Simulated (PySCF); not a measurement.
Gas-phase reaction: 2 C₃H₆ (propylene) + 3 CH₃COOH → 6 CH₃CHO (ethanal)

Method: PySCF energies plus ideal-gas RRHO corrections (1 bar). Table values come from the NASA 1993 polynomials. † marks an energy on the PBE0/def2-TZVP geometry and frequencies; other levels use their own. 6-31G* has spherical d functions here. All species are closed-shell singlets. B3LYP is the form with VWN-RPA correlation.

B3LYP/6-31G* gives ΔH°(298 K) = 187.0 kJ.

Problem. What does r2SCAN/def2-TZVP† give, and where does the table lie?

Solution. r2SCAN/def2-TZVP†: 264.0 kJ. Table: 260.2 kJ.
